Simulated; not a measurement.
Bonds to the group Y in cubic cage (HSiO1.5)7(YSiO1.5). Isolated molecules, 0 K electronic values unless said otherwise. Each species was relaxed from one start; no search for lower structures was made at this level. Strings in code marks are SMILES.

Quantity: electronic energy of homolysis of the Si–C bond (relaxed doublet parts, no counterpoise, zero-point or spin–orbit term), in eV. In def2-SVP and cc-pVDZ the basis set superposition error makes bonds too strong.

A: cyclopentyl: cubic cage (HSiO1.5)7(cyclopentylSiO1.5)
B: phenyl: cubic cage (HSiO1.5)7(phenylSiO1.5)
C: methyl: cubic cage (HSiO1.5)7(methylSiO1.5)
D: vinyl: cubic cage (HSiO1.5)7(vinylSiO1.5)
E: allyl: cubic cage (HSiO1.5)7(allylSiO1.5)

### Question
Rank these by electronic energy of homolysis of the Si–C bond (relaxed doublet parts, no counterpoise, zero-point or spin–orbit term) (lowest first), as PBE-D3(BJ)/def2-SVP gives it.

### Answer
E (3.61 eV), A (4.03 eV), C (4.48 eV), D (4.69 eV), B (4.74 eV)
